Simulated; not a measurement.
Cohesive energy (eV/atom) of 21 elemental metals, computed with HSE06 (plane waves, PAW) and with PBE0 (plane waves, PAW). The set holds measured phases with no doubt noted on the run or the magnetic state but for the caveats below. 23 more of the class have both values but aren't in it, for one of these reasons: built or high-temperature cells, doubts on the run or the magnetic state, unlike cells, values of zero, layered or molecular crystals. Solids without a value at one level (not run, failed, or a magnetic order lost), or held back for tests, aren't counted.

All rows, in order of the shift (worked out from unrounded values):

```
solid                       HSE06  PBE0  shift (eV/atom)
--------------------------  -----  ----  ---------------
fcc Pb                       2.79  2.74            -0.05
bcc Ba                       1.77  1.73            -0.04
body-centred tetragonal In   2.32  2.28            -0.04
hcp Tl                       1.97  1.94            -0.04
bcc Cs                       0.69  0.66            -0.03
fcc Al                       3.42  3.40            -0.03
fcc Sr                       1.57  1.54            -0.03
α-phase Ga                   2.64  2.62            -0.02
fcc Ca                       1.81  1.79            -0.02
bcc Rb                       0.75  0.72            -0.02
bcc K                        0.84  0.82            -0.02
hcp Lu                       4.00  3.98            -0.02
bcc Li                       1.55  1.54            -0.02
bcc Na                       1.04  1.03            -0.02
hcp Mg                       1.52  1.51            -0.01
fcc Au                       2.92  2.91            -0.01
hcp Zn                       1.18  1.17            -0.01
hcp Cd                       0.87  0.87            -0.01
fcc Ag                       2.38  2.38             0.00
fcc Cu                       3.08  3.08             0.00
hcp Be                       3.70  3.70             0.00
```

The shift from HSE06 to PBE0 has a median of -0.02 eV/atom, and eight in ten lie between -0.04 eV/atom and 0.00 eV/atom; PBE0 is the larger in 1 of 21. Each level is at its own cell, so the shift holds the change of volume too.

The program's runs of these crystals have no spin polarisation.

Spin–orbit coupling is left out, also for the solids with elements from indium on (body-centred tetragonal In, bcc Ba, hcp Tl, bcc Cs, fcc Pb, hcp Lu, fcc Au); its size isn't shown.

Free atoms are spin-polarised, in the lowest state found; at levels without +SOC their spin–orbit coupling is left out. Each level is taken at its own relaxed cell. The program's density-functional and Hartree–Fock values are scalar-relativistic unless marked +SOC, with PAW data made under PBE.
